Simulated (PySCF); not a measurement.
## Frontier levels across methods

Compound: C4H5F.
Z-matrix (Å and degrees, PBE0-D3(BJ)/def2-SVP geometry), rows numbered from 1:
```
F 
C   1  1.3688
C   2  1.5048  1  117.07
C   3  1.3418  2   92.91  1   122.11
C   4  1.5108  3   94.92  2    -4.72
H   2  1.1046  1  107.84  3  -130.88
H   3  1.0924  2  132.52  1   -61.51
H   4  1.0936  3  133.21  2   172.76
H   5  1.1028  2  116.97  1   118.63
H   5  1.1008  2  111.47  1    -8.10
```

Basis pcSseg-2 throughout (PySCF), one geometry. Isolated species at its PBE0-D3(BJ)/def2-SVP geometry, gas phase.

Q: How do the orbital energies, the gap and the dipole change with the method?

A: 
```csv
method,kind,HOMO (eV),LUMO (eV),gap (eV),μ (D),SCF cycles
BLYP,GGA,-6.46,-1.18,5.28,1.83,16
B97-D,GGA,-6.54,-1.18,5.36,1.82,15
OPBE,GGA,-6.59,-1.18,5.41,1.74,16
KT2,GGA,-6.61,-1.26,5.35,1.82,16
PBE,GGA,-6.61,-1.30,5.31,1.79,16
KT3,GGA,-6.63,-1.25,5.39,1.81,16
BP86,GGA,-6.69,-1.36,5.32,1.81,16
LDA,LDA,-6.76,-1.53,5.24,1.86,15
B97-2,global hybrid,-7.49,-0.30,7.19,1.91,13
B3LYP,global hybrid,-7.53,-0.51,7.01,1.94,13
PBE0,global hybrid,-7.75,-0.26,7.49,1.92,13
mPW1PW91,global hybrid,-7.76,-0.26,7.50,1.93,13
BHandHLYP,global hybrid,-8.72,0.82,9.54,2.07,12
CAM-B3LYP,range-separated hybrid,-9.08,0.86,9.94,2.00,12
wB97X-D,range-separated hybrid,-9.59,1.59,11.18,1.95,12
HF,Hartree–Fock,-10.17,2.78,12.95,2.18,11
LC-wPBE,range-separated hybrid,-10.48,2.06,12.54,2.00,12
```

The HOMO spans 4.02 eV, from BLYP down to LC-wPBE, and the gap runs from 5.24 eV (LDA) to 12.95 eV (HF). Over the methods BLYP (0 %), B97-D (0 %), OPBE (0 %), KT2 (0 %), PBE (0 %), KT3 (0 %), BP86 (0 %), LDA (0 %), B97-2 (21 %), B3LYP (20 %), PBE0 (25 %), mPW1PW91 (25 %), BHandHLYP (50 %), HF (100 %), a straight line through the gap against the share of exact exchange rises by 0.78 eV for each 10 % (correlation coefficient 0.998). The dipole ranges from 1.74 D (OPBE) to 2.18 D (HF). This basis has no diffuse functions.

The vertical ΔSCF ionisation energy at wB97X-D/def2-SVPD is 10.06 eV; −ε(HOMO) comes closest to it with HF (10.17 eV).

Cost: 16 timed runs behind this (inputs of 10 atoms) needed 12 to 36 s of wall time each (median 28 s), on one thread (processor not recorded). Of these: HF/pcSseg-2 NMR shielding, 12 s; mPW1PW91/pcSseg-2 NMR shielding, 21 s; wB97X-D/pcSseg-2 NMR shielding, 26 s; B97-D/pcSseg-2 NMR shielding, 33 s; OPBE/pcSseg-2 NMR shielding, 35 s; LC-wPBE/pcSseg-2 NMR shielding, 36 s. The times give a sense of scale, and aren't a controlled comparison.
